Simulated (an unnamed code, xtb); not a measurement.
C2H4FO+: where a starting geometry ends

The starting geometry of this gas-phase singlet has its atoms placed at random.

```xyz
8

C     1.3736   -0.5567    0.3166
C    -0.9077   -0.2507    1.0626
F     1.1363    0.2738    1.4954
O     0.2577    1.1748    0.7825
H     0.1968    0.9312    1.6071
H     1.1374    0.3447   -0.6815
H    -1.1533    0.9054    1.0091
H    -0.5871   -1.0977    0.1315
```

Task: One run relaxed it with r2SCAN-D4/def2-SVP. What is a likely outcome?

Result: It ends as `[CH2+]OCF`. Distances that change by over a tenth: C1–F3 (1.46 → 1.31 Å), C2–H8 (1.30 → 1.10 Å), F3–O4 (1.45 → 2.26 Å). Contacts that open: O4–H5 (0.86 → 2.07 Å). Contacts that close: C1–O4 (2.11 → 1.53 Å), C1–H5 (2.29 → 1.10 Å), C1–H6 (1.37 → 1.10 Å), C2–O4 (1.86 → 1.24 Å).

The energy falls by 20.59 eV over 90 steps:

```tsv
step	E − E(last) (eV)
1	20.585
11	4.373
21	3.917
31	3.838
41	3.655
50	3.194
60	1.674
70	0.159
80	0.001
90	0.000
```

Final geometry (Å):

```yaml
atoms:
  - { symbol: C, position_ang: [1.1428, 0.0022, 0.2319] }
  - { symbol: C, position_ang: [-1.0163, 0.4258, 1.2749] }
  - { symbol: F, position_ang: [1.6342, 1.0134, -0.4319] }
  - { symbol: O, position_ang: [-0.3745, 0.2295, 0.2345] }
  - { symbol: H, position_ang: [1.2345, -0.9544, -0.3041] }
  - { symbol: H, position_ang: [1.4601, -0.0154, 1.2884] }
  - { symbol: H, position_ang: [-0.5268, 0.4321, 2.2671] }
  - { symbol: H, position_ang: [-2.1004, 0.5918, 1.1624] }
```

From the same start GFN2-xTB ends elsewhere, at `OC[CH+]F`.

From so rough a start the end depends on the optimiser's path, so another program may land elsewhere. The end wasn't checked by frequencies. Run with the unnamed code, 2.7 min on 1 thread of Arm Neoverse V2 (shared host).
